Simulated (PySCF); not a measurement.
Species: [Cr(CO)4]+, C4CrO4 (charge +1 and sextet state).
Geometry (PBE0-D3(BJ)/def2-SVP, Å), atoms numbered from 1 in this order:
```
atom  x, y, z in Å
O1     1.767    2.604   -0.989
C2     1.164    1.717   -0.658
Cr3    0.015    0.007   -0.003
C4    -1.430    0.644    1.468
O5    -2.183    0.980    2.230
C6     1.359   -1.471    0.822
O7     2.062   -2.243    1.233
C8    -1.029   -0.905   -1.660
O9    -1.565   -1.392   -2.517
```

The species is [Cr(CO)4]+, `[O+]#[C-]->[Cr+](<-[C-]#[O+])(<-[C-]#[O+])<-[C-]#[O+]` [sextet] (charge +1).

Level of theory: UKS PBE0, IGLO-III on C O, def2-TZVP with uncontracted s and p shells and three added tight s functions on Cr, non-relativistic, mean-field spin-orbit, GIAO in PySCF 2.14.0. Spin–spin part from the singly occupied natural orbitals, spin–orbit part to second order with van Wüllen's prefactor; DFT values of D for metal centres are rough and can miss the sign. Geometry: PBE0-D3(BJ)/def2-SVP; no solvent, vibrations or thermal averaging. Stability of the SCF solution: not tested.

**Question.** What zero-field splitting does the calculation give?

**Answer.** D = -0.0060 cm⁻¹ and E = -0.0006 cm⁻¹, with E given the sign of D (E/D = 0.10; 0 is axial, 1/3 the rhombic limit). Diagonalised alone, the spin–spin tensor gives D = -0.0034, E = -0.0003 and the spin–orbit tensor D = -0.0037, E = -0.0011 cm⁻¹. The two D values don't add up to the total, since each belongs to the principal axes of its own tensor. Largest spin populations (Mulliken): Cr3 (+4.74), O5 (+0.08), O9 (+0.08) and O1 (+0.08). Cr3 is the only atom above +0.15.

**Question.** What is D as a frequency, a field and a temperature?

**Answer.** D = -0.179 GHz = -6.4 mT (with g_iso = 1.9991) = -0.0086 K = -0.7 μeV.

**Question.** How are the Ms levels ordered at zero field if E is neglected?

**Answer.** E(Ms) = D[Ms² − S(S+1)/3], so Ms = ±1/2 at +0.0159, Ms = ±3/2 at +0.0040, Ms = ±5/2 at -0.0199 cm⁻¹; the largest |Ms| lies lowest because D is negative. The number of unpaired electrons is odd, so each pair stays degenerate at zero field (Kramers) whatever E is.

**Question.** In the same approximation, how are the levels filled at 4.2 K?

**Answer.** kT = 2.92 cm⁻¹; counting both members of each ± pair, |Ms| = 1/2 holds 33.2 %, |Ms| = 3/2 holds 33.3 %, |Ms| = 5/2 holds 33.6 %.

Natural occupations around the open shell: 1.998, 1.000, 1.000, 1.000, 1.000, 1.000, 0.002. The unrestricted determinant has ⟨S²⟩ = 8.7641 (exact 8.7500), so spin contamination is small.

Timing: the PySCF run behind this (9 atoms in its input) took 5.8 min of wall time on one thread of AMD EPYC 9R45, with a peak memory of 1 GiB. The host was shared with other jobs.
